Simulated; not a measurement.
Job for the program: R-wB97M-V/def2-TZVPPD on CHN (SMILES C#N) with ghost functions, monomers drawn apart or pushed together. Files ending in .json are basis or fitting sets from the Basis Set Exchange.

Input:
```yaml
crystal:
  periodic: [false, false, false]
  atoms:
    - {symbol: C, position_ang: [0.64921214, 0.47544491, 3.55637016]}
    - {symbol: N, position_ang: [-0.31773034, -0.13948841, 3.58245534]}
    - {symbol: H, position_ang: [1.54905880, 1.04747071, 3.52125807]}
basis:
  gaussian:
    orbitals: def2-TZVPPD.json
    ghost_atoms:
      - {symbol: O, position_ang: [-1.16938969, -0.74682711, -0.35087163]}
      - {symbol: C, position_ang: [-0.20303124, -0.12951649, -0.19348631]}
      - {symbol: O, position_ang: [0.76828343, 0.49074969, -0.04811055]}
hamiltonian:
  xc: {name: wB97M-V}
scf: {lower_state_search: off}
```

Program output:

```
WARN dft: RAYON_NUM_THREADS=1 ignored (pool sized by the plan → 1); use --threads N
Functional definition: wB97M-V
these checks for a lower state are left out or cut short: stability, starts, cluster_reference, orbital_swaps, neighbouring_geometries, increment
integrals: 0.12 GiB planned
932 factors; their error is unknown
integrals: 0.16 GiB planned
260 factors; integrals over basis functions are off by at most 4.1e-5 eV
mean field: 1.03 GiB planned
mean field evaluation 1: about -2539.7170 eV, gradient 3.7e1 eV
mean field evaluation 2: about -2538.3319 eV, gradient 4.6e1 eV
mean field evaluation 4: about -2542.4407 eV, gradient 1.2e0 eV
mean field evaluation 8: about -2542.4454 eV, gradient 2.8e-1 eV
mean field -2542.44552057 eV, -93.4331495494 hartree, gradient 9.4e-6 eV, S^2 0.000000; 0 other end points of the search recorded, 0 dependent functions left out
reference -2542.44556328 eV, -93.4331511192 hartree; 7, 7 occupied and 201, 201 virtual orbitals, 932 factors
Total energy: -2542.44556328 eV, -93.4331511192 hartree
Checks for a lower state left out: stability, starts, cluster_reference, orbital_swaps, neighbouring_geometries, increment
```

The run converged.

Cost: around 4 core-seconds (rough).
